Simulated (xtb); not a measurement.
**GFN1-xTB run of C5H10S (cyclopentanethiol)**

What is the energy change on altering one bond length of C5H10S (cyclopentanethiol) at GFN1-xTB? 

The results are computed with xtb 6.7.1 later snapshot.

5 further runs of the same task are left out: 5 set aside as unsound or not needed.

## 1. Starting point

C5H10S: 16 atoms, total charge 0, spin state singlet. As SMILES, `SC1CCCC1`. Geometry: relaxed at GFN2-xTB. This is one conformer, not always the lowest.

Bond lengths: S1–C2 1.822 Å, C2–C3 1.524 Å, C3–C4 1.533 Å, C4–C5 1.544 Å, C2–C6 1.524 Å, C5–C6 1.533 Å, S1–H7 1.332 Å, C2–H8 1.092 Å, C3–H9 1.092 Å, C3–H10 1.089 Å, C4–H11 1.089 Å, C4–H12 1.090 Å, C5–H13 1.090 Å, C5–H14 1.089 Å, C6–H15 1.089 Å, C6–H16 1.092 Å. Some angles: S1–C2–C3 114.1°, S1–C2–C6 114.0°, C3–C2–C6 103.4°, C2–C3–C4 103.6°, C3–C4–C5 106.1°, C4–C5–C6 106.1°, C2–C6–C5 103.6°, S1–C2–H8 104.1°, C3–C2–H8 110.7°, C6–C2–H8 110.7°.

## 2. Energy and gradient at GFN1-xTB

coord reads:

```
$coord
      0.343382134106      2.228157176285      4.697273330721  s
     -0.039854323968      0.039551967788      2.066528900846  c
      2.267728041335     -0.155543357318      0.353681141485  c
      1.241002043303     -1.453615129585     -2.023896679474  c
     -1.614241850178     -0.859107290777     -2.098446375091  c
     -2.161109693383      0.747027634326      0.250275327945  c
      0.789981109139      4.262447349445      3.283266860709  h
     -0.428911138506     -1.772147365152      2.974183255765  h
      2.945723980328      1.740645630654     -0.098832676318  h
      3.810783908398     -1.198237541103      1.228038522088  h
      2.204516702466     -0.777074279707     -3.711327622459  h
      1.540013408003     -3.487773021916     -1.905751002163  h
     -2.706824803653     -2.604080394257     -2.034762604691  h
     -2.138640849761      0.143127856679     -3.817756997798  h
     -4.025834741380      0.390606389960      1.042807567352  h
     -2.027695028985      2.756014374677     -0.205280948918  h
$end
```

Launch:

```console
xtb coord --gfn 1 --grad --json -u 0 > run.log 2> xtb.err
```

Log, cut to the lines that bear on the results:

```text
* xtb version 6.7.1
[...]
          :  # basis functions                  50          :
[...]
          :  # electrons                        36          :
[...]
          :  Hamiltonian                  GFN1-xTB          :
[...]
          :  net charge                          0          :
          :  unpaired electrons                  0          :
[...]
   *** convergence criteria satisfied after 9 iterations ***
[...]
         ::                     SUMMARY                     ::
         :::::::::::::::::::::::::::::::::::::::::::::::::::::
         :: total energy             -19.679183464067 Eh    ::
         :: gradient norm              0.015236234751 Eh/a0 ::
         :: HOMO-LUMO gap              6.017991320264 eV    ::
         ::.................................................::
         :: SCC energy               -19.899931181819 Eh    ::
         :: -> electrostatic           0.005175035017 Eh    ::
         :: repulsion energy           0.227534761479 Eh    ::
         :: dispersion energy         -0.006787043727 Eh    ::
         :: halogen bond corr.         0.000000000000 Eh    ::
         :: add. restraining           0.000000000000 Eh    ::
         :: total charge              -0.000000000000 e     ::
         :::::::::::::::::::::::::::::::::::::::::::::::::::::
[...]
        18        2.0000           -0.3937894             -10.7156 (HOMO)
        19                         -0.1726323              -4.6976 (LUMO)
[...]
     #   Z sym  total        # sym  WBO       # sym  WBO       # sym  WBO
 ---------------------------------------------------------------------------
     1  16      2.032 --     7      0.976     2      0.975
     2   6      3.979 --     3      1.001     6      1.001     8      0.977
                             1      0.975
     3   6      3.998 --     4      1.003     2      1.001     9      0.979
                            10      0.979
     4   6      3.998 --     3      1.003     5      1.000    12      0.983
                            11      0.982
     5   6      3.998 --     6      1.003     4      1.000    13      0.983
                            14      0.982
     6   6      3.998 --     5      1.003     2      1.001    16      0.979
                            15      0.979
     7   1      0.996 --     1      0.976
     8   1      1.008 --     2      0.977
[...]
          | TOTAL ENERGY              -19.679183464067 Eh   |
          | GRADIENT NORM               0.015236234751 Eh/α |
          | HOMO-LUMO GAP               6.017991320264 eV   |
           -------------------------------------------------
[...]
```

Standard error:

```text
normal termination of xtb
```

Wall time 0.03 s (1 thread of Arm Neoverse V2, shared host).

## 3. The distorted shape

.CHRG reads:

```
0
```

.UHF reads:

```
0
```

geom.xyz reads:

```xyz
16

S      0.223329     1.099547     2.622143
C      0.020529    -0.058613     1.230013
C      1.241649    -0.161853     0.323613
C      0.698329    -0.848763    -0.934547
C     -0.812601    -0.534163    -0.973997
C     -1.101991     0.315767     0.268893
H      0.459659     2.176047     1.873883
H     -0.185351    -1.017323     1.710323
H      1.600429     0.841567     0.084153
H      2.058199    -0.713623     0.786303
H      1.208199    -0.490753    -1.827497
H      0.856559    -1.925193    -0.872027
H     -1.390771    -1.457563    -0.940297
H     -1.131720     0.075740    -2.020270
H     -2.088761     0.127157     0.688283
H     -1.031391     1.378877     0.027823
```

Launch:

```console
xtb geom.xyz --gfn1 --grad > xtb.out 2> xtb.err
```

Log, cut to the lines that bear on the results:

```text
* xtb version 6.7.1
[...]
[WARNING] Please study the warnings concerning your input carefully
-1- prog_main_parseArguments: The use of '--gfn1' is discouraged, please use '--gfn 1' next time
########################################################################
[...]
          :  # basis functions                  50          :
[...]
          :  # electrons                        36          :
[...]
          :  Hamiltonian                  GFN1-xTB          :
[...]
          :  net charge                          0          :
          :  unpaired electrons                  0          :
[...]
   *** convergence criteria satisfied after 9 iterations ***
[...]
         ::                     SUMMARY                     ::
         :::::::::::::::::::::::::::::::::::::::::::::::::::::
         :: total energy             -19.668070022321 Eh    ::
         :: gradient norm              0.086680107020 Eh/a0 ::
         :: HOMO-LUMO gap              6.006504147189 eV    ::
         ::.................................................::
         :: SCC energy               -19.876692386361 Eh    ::
         :: -> electrostatic           0.005167098297 Eh    ::
         :: repulsion energy           0.215396376217 Eh    ::
         :: dispersion energy         -0.006774012177 Eh    ::
         :: halogen bond corr.         0.000000000000 Eh    ::
         :: add. restraining           0.000000000000 Eh    ::
         :: total charge              -0.000000000000 e     ::
         :::::::::::::::::::::::::::::::::::::::::::::::::::::
[...]
        18        2.0000           -0.3944987             -10.7349 (HOMO)
        19                         -0.1737638              -4.7284 (LUMO)
[...]
          | TOTAL ENERGY              -19.668070022321 Eh   |
          | GRADIENT NORM               0.086680107020 Eh/α |
          | HOMO-LUMO GAP               6.006504147189 eV   |
           -------------------------------------------------
[...]
```

Standard error:

```text
normal termination of xtb
```

Wall time 0.026 s (1 thread of Arm Neoverse V2, shared host).

## 4. What came out

Level: GFN1-xTB.

| quantity | value |
| --- | --- |
| first shape: total energy | -19.67918 Eh |
| first shape: dipole moment | 1.52 D |
| first shape: HOMO energy | -10.72 eV |
| first shape: LUMO energy | -4.70 eV |
| first shape: HOMO–LUMO gap | 6.02 eV |
| first shape: dispersion energy | -17.82 kJ/mol |
| first shape: largest force on an atom | 0.651 eV/Å |
| distorted shape: total energy | -19.66807 Eh |
| distorted shape: dipole moment | 1.40 D |
| distorted shape: HOMO energy | -10.73 eV |
| distorted shape: LUMO energy | -4.73 eV |
| distorted shape: HOMO–LUMO gap | 6.01 eV |
| distorted shape: dispersion energy | -17.79 kJ/mol |
| distorted shape: largest force on an atom | 3.280 eV/Å |
| energy change with the C5–H14 bond stretched from 1.089 to 1.252 Å | 0.302 eV |

With the C5–H14 bond stretched from 1.089 to 1.252 Å the energy rises by 0.30 eV (29.2 kJ/mol). The first shape isn't relaxed at this level, so the change isn't measured from a minimum. The largest force (first shape) is 0.65 eV/Å: the shape isn't a stationary point for this species at this level. Mulliken charges (distorted shape) run from -0.19 on S1 to +0.12 on H7.
